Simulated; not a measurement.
Compare A (`C=C/C=C/C`) with its isomer B (`CC=C=CC`).

Computed with an electronic-structure code on PBE0-D4/def2-TZVP structures; ΔE is electronic, products minus reactants. CCSD(T)/CBS adds triple-zeta CCSD(T) − MP2 to the extrapolated MP2 energy (def2 sets, frozen cores). DFT in def2-TZVPP. B3LYP here is the variant with VWN-RPA as its local correlation; programs differ in this. Each species was taken in one conformer, which may not be the lowest.

Problem. Which is lower in electronic energy at CCSD(T)/CBS, and by how much? (An estimate is asked.)

Solution. The program gave: A, by 13.7 kcal/mol.

Problem. Give E(B) − E(A) in kcal/mol with PBE0-D4, CCSD(T)/def2-TZVPP, MP2/def2-TZVPP, HF/def2-TZVPP, B3LYP-D4, B2PLYP, r2SCAN-D4. (Best estimate.)

Solution. The program gave: PBE0-D4 12.2, CCSD(T)/def2-TZVPP 13.6, MP2/def2-TZVPP 13.6, HF/def2-TZVPP 14.1, B3LYP-D4 12.7, B2PLYP 13.0, r2SCAN-D4 12.6. None reverses the order clearly.

Problem. Does the order hold for the free energy at 298.15 K (harmonic terms from PBE0-D4)? (Best estimate.)

Solution. The program gave: Yes: G(B) − G(A) = +13.2 kcal/mol, for one conformer each.

Largest T1 diagnostic: 0.011.

From BLYP to BHLYP (50 % exact exchange), in def2-TZVPP and without D4, E(B) − E(A) moves by +1.4 kcal/mol. Leaving LDA and LC-ωPBE aside and taking each functional with its dispersion term where it has one, the values, not all of them listed here, spread over 1.7 kcal/mol, from PBE-D4 to BHLYP-D4.

Wall-clock times of runs on species here (13 atoms): LC-wPBE/def2-TZVPP single point (2 runs), 2 to 2.2 s each; BHLYP-D4/def2-TZVPP single point (2 runs), 2.2 to 2.5 s each; r2SCAN-D4/def2-TZVPP single point (2 runs), 3.8 to 4.1 s each; CCSD(T)/def2-TZVPP single point (2 runs), 2.5 min each. They ran on 4 threads of Arm Neoverse V1 or Arm Neoverse V2 (where recorded). Some hosts were shared, so the times are rough. The program was a development build.
